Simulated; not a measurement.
Relaxation of hydrogen peroxide (intended: SMILES OO; reference geometry (rough xTB geometry)). Method: frozen-core CCSD(T)/def2-TZVP, restricted.

Input:
```yaml
crystal:
  periodic: [false, false, false]
  atoms:
    - { symbol: O, position_ang: [-0.6313, -0.009, 0.3268] }
    - { symbol: O, position_ang: [0.6308, 0.0353, -0.3268] }
    - { symbol: H, position_ang: [-1.2443, -0.0361, -0.4195] }
    - { symbol: H, position_ang: [1.2449, 0.0098, 0.4195] }
basis:
  gaussian: { orbitals: def2-TZVP }
correlation:
  method: ccsd_t
scf:
  omitted_lower_state_checks: [cluster_reference, increment]
magnetization:
  spin_polarized: false
relax:
  f_tol: 0.004
  max_steps: 150
  escape_saddle: false
```

Output:

```
[...]
perturbative tasks: 830 of 1650
perturbative tasks: 913 of 1650
perturbative tasks: 996 of 1650
perturbative tasks: 1079 of 1650
perturbative tasks: 1162 of 1650
perturbative tasks: 1245 of 1650
perturbative tasks: 1328 of 1650
perturbative tasks: 1411 of 1650
perturbative tasks: 1494 of 1650
perturbative tasks: 1577 of 1650
perturbative correction -0.48382223 eV, -0.0177801389 hartree
the calculation of the forces begins
relax step  11: F+E_penalty+E_count = -4118.58647404 eV  Δ(F+E_penalty+E_count) = -2.786e-4 eV  max|allowed force component| = 1.857e-2 eV/Å  Δτ_max = 0.0094 Å  (32 SCF iters, accepted)
these checks for a lower state are left out or cut short: starts, cluster_reference, orbital_swaps, neighbouring_geometries, increment
integrals: 0.04 GiB planned
552 factors; integrals over basis functions are off by at most 8.7e-4 eV
mean field: 0.10 GiB planned
mean field evaluation 96: about -4104.5639 eV, gradient 2.8e-5 eV
mean field -4104.56385808 eV, -150.8399396110 hartree, gradient 1.5e-6 eV, S^2 0.000000; 0 other end points of the search recorded, 0 dependent functions left out
2 core orbitals not correlated
reference -4104.56385808 eV, -150.8399396110 hartree; 7, 7 occupied and 65, 65 virtual orbitals, 552 factors
densities: 0.22 GiB planned
second order -13.30712392 eV of doubles, -0.00000000 eV of singles
coupled cluster: 0.17 GiB planned
cycle   1  -13.13585964 eV  change    1.7e-1 eV  update   6.9e-2  0.06 s
cycle   2  -13.47537131 eV  change   -3.4e-1 eV  update   2.1e-2  0.05 s
cycle   3  -13.53825881 eV  change   -6.3e-2 eV  update   9.0e-3  0.06 s
cycle   4  -13.53710210 eV  change    1.2e-3 eV  update   2.1e-3  0.05 s
cycle   5  -13.53833060 eV  change   -1.2e-3 eV  update   9.2e-4  0.05 s
cycle   6  -13.53845310 eV  change   -1.2e-4 eV  update   3.4e-4  0.05 s
cycle   7  -13.53833005 eV  change    1.2e-4 eV  update   1.3e-4  0.06 s
cycle   8  -13.53830557 eV  change    2.4e-5 eV  update   5.7e-5  0.06 s
cycle   9  -13.53828914 eV  change    1.6e-5 eV  update   3.0e-5  0.06 s
cycle  10  -13.53828675 eV  change    2.4e-6 eV  update   1.4e-5  0.06 s
cycle  11  -13.53830651 eV  change   -2.0e-5 eV  update   4.6e-6  0.06 s
cycle  12  -13.53829996 eV  change    6.5e-6 eV  update   1.5e-6  0.06 s
perturbative tasks: 0 of 1650
perturbative tasks: 83 of 1650
perturbative tasks: 166 of 1650
perturbative tasks: 249 of 1650
perturbative tasks: 332 of 1650
perturbative tasks: 415 of 1650
perturbative tasks: 498 of 1650
perturbative tasks: 581 of 1650
perturbative tasks: 664 of 1650
perturbative tasks: 747 of 1650
perturbative tasks: 830 of 1650
perturbative tasks: 913 of 1650
perturbative tasks: 996 of 1650
perturbative tasks: 1079 of 1650
perturbative tasks: 1162 of 1650
perturbative tasks: 1245 of 1650
perturbative tasks: 1328 of 1650
perturbative tasks: 1411 of 1650
perturbative tasks: 1494 of 1650
perturbative tasks: 1577 of 1650
perturbative correction -0.48432876 eV, -0.0177987538 hartree
the calculation of the forces begins
relax step  12: F+E_penalty+E_count = -4118.58648680 eV  Δ(F+E_penalty+E_count) = -1.276e-5 eV  max|allowed force component| = 6.066e-3 eV/Å  Δτ_max = 0.0009 Å  (30 SCF iters, accepted)
these checks for a lower state are left out or cut short: starts, cluster_reference, orbital_swaps, neighbouring_geometries, increment
integrals: 0.04 GiB planned
552 factors; integrals over basis functions are off by at most 8.7e-4 eV
mean field: 0.10 GiB planned
mean field -4104.56443976 eV, -150.8399609876 hartree, gradient 3.9e-6 eV, S^2 0.000000; 0 other end points of the search recorded, 0 dependent functions left out
2 core orbitals not correlated
reference -4104.56443976 eV, -150.8399609876 hartree; 7, 7 occupied and 65, 65 virtual orbitals, 552 factors
densities: 0.22 GiB planned
second order -13.30661536 eV of doubles, -0.00000000 eV of singles
coupled cluster: 0.17 GiB planned
cycle   1  -13.13555460 eV  change    1.7e-1 eV  update   6.9e-2  0.07 s
cycle   2  -13.47495562 eV  change   -3.4e-1 eV  update   2.1e-2  0.07 s
cycle   3  -13.53779841 eV  change   -6.3e-2 eV  update   9.0e-3  0.07 s
cycle   4  -13.53663893 eV  change    1.2e-3 eV  update   2.1e-3  0.07 s
cycle   5  -13.53786657 eV  change   -1.2e-3 eV  update   9.2e-4  0.07 s
cycle   6  -13.53798891 eV  change   -1.2e-4 eV  update   3.4e-4  0.07 s
cycle   7  -13.53786635 eV  change    1.2e-4 eV  update   1.3e-4  0.07 s
cycle   8  -13.53784163 eV  change    2.5e-5 eV  update   5.7e-5  0.06 s
cycle   9  -13.53782551 eV  change    1.6e-5 eV  update   3.0e-5  0.07 s
cycle  10  -13.53782328 eV  change    2.2e-6 eV  update   1.4e-5  0.07 s
cycle  11  -13.53784266 eV  change   -1.9e-5 eV  update   4.6e-6  0.07 s
cycle  12  -13.53783629 eV  change    6.4e-6 eV  update   1.5e-6  0.07 s
perturbative tasks: 0 of 1650
perturbative tasks: 83 of 1650
perturbative tasks: 166 of 1650
perturbative tasks: 249 of 1650
perturbative tasks: 332 of 1650
perturbative tasks: 415 of 1650
perturbative tasks: 498 of 1650
perturbative tasks: 581 of 1650
perturbative tasks: 664 of 1650
perturbative tasks: 747 of 1650
perturbative tasks: 830 of 1650
perturbative tasks: 913 of 1650
perturbative tasks: 996 of 1650
perturbative tasks: 1079 of 1650
perturbative tasks: 1162 of 1650
perturbative tasks: 1245 of 1650
perturbative tasks: 1328 of 1650
perturbative tasks: 1411 of 1650
perturbative tasks: 1494 of 1650
perturbative tasks: 1577 of 1650
perturbative correction -0.48421176 eV, -0.0177944539 hartree
the calculation of the forces begins
relax step  13: F+E_penalty+E_count = -4118.58648781 eV  Δ(F+E_penalty+E_count) = -1.013e-6 eV  max|allowed force component| = 3.860e-4 eV/Å  Δτ_max = 0.0001 Å  (23 SCF iters, accepted)
these checks for a lower state are left out or cut short: cluster_reference, increment
integrals: 0.04 GiB planned
552 factors; integrals over basis functions are off by at most 8.7e-4 eV
mean field: 0.10 GiB planned
mean field -4104.56443976 eV, -150.8399609876 hartree, gradient 3.9e-6 eV, S^2 0.000000; 1 other end points of the search recorded, 0 dependent functions left out
2 core orbitals not correlated
reference -4104.56443976 eV, -150.8399609876 hartree; 7, 7 occupied and 65, 65 virtual orbitals, 552 factors
densities: 0.22 GiB planned
second order -13.30661536 eV of doubles, -0.00000000 eV of singles
coupled cluster: 0.17 GiB planned
cycle   1  -13.13555460 eV  change    1.7e-1 eV  update   6.9e-2  0.07 s
cycle   2  -13.47495562 eV  change   -3.4e-1 eV  update   2.1e-2  0.07 s
cycle   3  -13.53779841 eV  change   -6.3e-2 eV  update   9.0e-3  0.07 s
cycle   4  -13.53663893 eV  change    1.2e-3 eV  update   2.1e-3  0.07 s
cycle   5  -13.53786657 eV  change   -1.2e-3 eV  update   9.2e-4  0.07 s
cycle   6  -13.53798891 eV  change   -1.2e-4 eV  update   3.4e-4  0.07 s
cycle   7  -13.53786635 eV  change    1.2e-4 eV  update   1.3e-4  0.06 s
cycle   8  -13.53784162 eV  change    2.5e-5 eV  update   5.7e-5  0.07 s
cycle   9  -13.53782552 eV  change    1.6e-5 eV  update   3.0e-5  0.07 s
cycle  10  -13.53782327 eV  change    2.3e-6 eV  update   1.4e-5  0.06 s
cycle  11  -13.53784268 eV  change   -1.9e-5 eV  update   4.6e-6  0.07 s
cycle  12  -13.53783629 eV  change    6.4e-6 eV  update   1.5e-6  0.07 s
perturbative tasks: 0 of 1650
perturbative tasks: 83 of 1650
perturbative tasks: 166 of 1650
perturbative tasks: 249 of 1650
perturbative tasks: 332 of 1650
perturbative tasks: 415 of 1650
perturbative tasks: 498 of 1650
perturbative tasks: 581 of 1650
perturbative tasks: 664 of 1650
perturbative tasks: 747 of 1650
perturbative tasks: 830 of 1650
perturbative tasks: 913 of 1650
perturbative tasks: 996 of 1650
perturbative tasks: 1079 of 1650
perturbative tasks: 1162 of 1650
perturbative tasks: 1245 of 1650
perturbative tasks: 1328 of 1650
perturbative tasks: 1411 of 1650
perturbative tasks: 1494 of 1650
perturbative tasks: 1577 of 1650
perturbative correction -0.48421176 eV, -0.0177944540 hartree
the calculation of the forces begins
Total energy: -4118.58648782 eV, -151.3552617492 hartree
Atom 0 at    -0.668777     0.229461     0.308725 Å, force    -0.000386     0.000022     0.000149 eV/Å
Atom 1 at     0.656240     0.274293    -0.299004 Å, force     0.000384     0.000048    -0.000148 eV/Å
Atom 2 at    -1.142330    -0.273525    -0.370266 Å, force    -0.000129    -0.000037    -0.000025 eV/Å
Atom 3 at     1.154966    -0.230229     0.360545 Å, force     0.000131    -0.000032     0.000024 eV/Å
Dipole moment:     0.009348    -0.374142    -0.007220 e Å
Checks for a lower state left out: cluster_reference, increment
```

Vibrations at the relaxed geometry, end of the output:

```
perturbative tasks: 664 of 1650
perturbative tasks: 747 of 1650
perturbative tasks: 830 of 1650
perturbative tasks: 913 of 1650
perturbative tasks: 996 of 1650
perturbative tasks: 1079 of 1650
perturbative tasks: 1162 of 1650
perturbative tasks: 1245 of 1650
perturbative tasks: 1328 of 1650
perturbative tasks: 1411 of 1650
perturbative tasks: 1494 of 1650
perturbative tasks: 1577 of 1650
perturbative correction -0.48449455 eV, -0.0178048462 hartree
the calculation of the forces begins
Total energy: -4118.58650224 eV, -151.3552622790 hartree
Atom 0 at    -0.668776     0.229461     0.308725 Å, force    -0.000395     0.000050     0.000144 eV/Å
Atom 1 at     0.656240     0.274294    -0.299004 Å, force     0.000392     0.000075    -0.000141 eV/Å
Atom 2 at    -1.142330    -0.273525    -0.370266 Å, force    -0.000125    -0.000065    -0.000018 eV/Å
Atom 3 at     1.154966    -0.230229     0.360545 Å, force     0.000128    -0.000060     0.000016 eV/Å
Dipole moment:     0.009348    -0.374142    -0.007220 e Å
Vibrations: 369.18 904.37 1303.37 1429.66 3761.03 3761.26 cm⁻¹, zero-point energy 0.714699 eV
Checks for a lower state left out: cluster_reference, increment
```

Outcome: the intended bonds are there; minimum. Bonds are judged by distance (1.2 times the sum of covalent radii, 1.32 for bridging hydrogen, 1.5 where pieces are held stiffly; atoms across a flat four-ring of two O, N, S or halogen bridges, and doubly bridged s-block atoms, are not joined).
